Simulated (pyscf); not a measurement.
## Four-centre exchange: `[OH][Si]([OH])([OH])[O][Si]([OH])([OH])[OH]` + `[CH3][Zn][CH3]` -> `[CH3][Zn][O][Si]([OH])([OH])[O][Si]([OH])([OH])[OH]` + `[CH4]`

Gas phase, singlet surface, charge 0. Bonds broken: O1–H10, C16–Zn17. Bonds formed: O1–Zn17, H10–C16. PySCF, gas phase, ωB97X-D3(BJ)/def2-SVP geometries.

Transition state (Å):

```xyz
24

O     -1.0380    -1.1368     2.3074
Si    -0.8666     0.2784     1.5352
O     -1.6769     1.4767     2.3141
O     -1.3374     0.1275    -0.0698
O      0.7380     0.6903     1.3789
Si     1.7736    -0.0229     0.3248
O      3.3190     0.5037     0.4406
O      1.2399     0.1387    -1.2181
O      1.7796    -1.6383     0.8103
H     -0.2612    -1.3777     3.1645
H     -1.5150     2.3752     2.0098
H     -2.1840    -0.3079    -0.2196
H      3.5495     1.2839    -0.0740
H      0.2671     0.1565    -1.2498
H      2.2424    -2.2548     0.2287
C      0.8404    -1.8813     4.0097
Zn     0.4114    -2.7586     2.1034
C      0.2710    -4.4885     1.1811
H      0.5698    -2.6237     4.7775
H      0.7466    -0.8848     4.4757
H      1.9230    -1.9780     3.8037
H     -0.4378    -5.1698     1.6797
H     -0.0780    -4.3604     0.1415
H      1.2422    -5.0120     1.1377
```

One imaginary mode, 1183i cm⁻¹; descent along it reached the two sides named, in the forms told below.

```
bond      change  reactant side (Å)  saddle  product side
--------  ------  -----------------  ------  ------------
O1–H10    breaks              0.965   1.181           2.7
C16–Zn17  breaks              1.980   2.142           3.0
O1–Zn17    forms              2.371   2.185         1.847
H10–C16    forms                3.0   1.477         1.100
```

Electronic energies relative to the separated reactants (eV):

```csv
level,barrier,reaction energy,reverse barrier
ωB97X-D3(BJ)/def2-TZVP,0.26,-1.26,1.52
PBE/def2-TZVP,0.48,-0.84,1.32
r²SCAN/def2-TZVP,0.25,-1.10,1.35
B3LYP-D3(BJ)/def2-TZVP,0.34,-1.05,1.39
PBE0-D3(BJ)/def2-TZVP,0.28,-1.03,1.30
M06-2X/def2-TZVP,0.15,-1.28,1.42
ωB97M-D3(BJ)/def2-TZVP,0.39,-1.04,1.44
HF/def2-TZVP,0.94,-1.14,2.08
```

With ωB97M-D3(BJ)/def2-TZVP energies and thermal terms (ideal gas, 1 atm, RRHO with modes under 100 cm⁻¹ raised to 100, one conformer, R ln 2 for chiral ones without a mode under 150 cm⁻¹), in eV:

| T (K) | ΔH‡ | ΔG‡ | ΔH | ΔG |
|---|---|---|---|---|
| 298 | 0.31 | 0.80 | -1.03 | -0.98 |
| 600 | 0.33 | 1.30 | -1.04 | -0.93 |
| 900 | 0.36 | 1.78 | -1.04 | -0.87 |
| 1200 | 0.40 | 2.25 | -1.05 | -0.81 |

On the reactant side the descent ends in a bound adduct (not fully relaxed), 0.39 eV under the separated species and 0.66 eV under the saddle at ωB97X-D3(BJ)/def2-TZVP. On the product side the descent ends in an adduct with a O–Zn contact (not fully relaxed), 0.27 eV under the separated species and 1.79 eV under the saddle at ωB97X-D3(BJ)/def2-TZVP. H₃C–Zn–O–Si(OH)(OH)–O–Si(OH)(OH)–OH is closed into a ring by a dative O–Zn contact. One saddle was located; it need not be the lowest between these sides. Elements up to Kr have no core potential and no relativistic terms here.
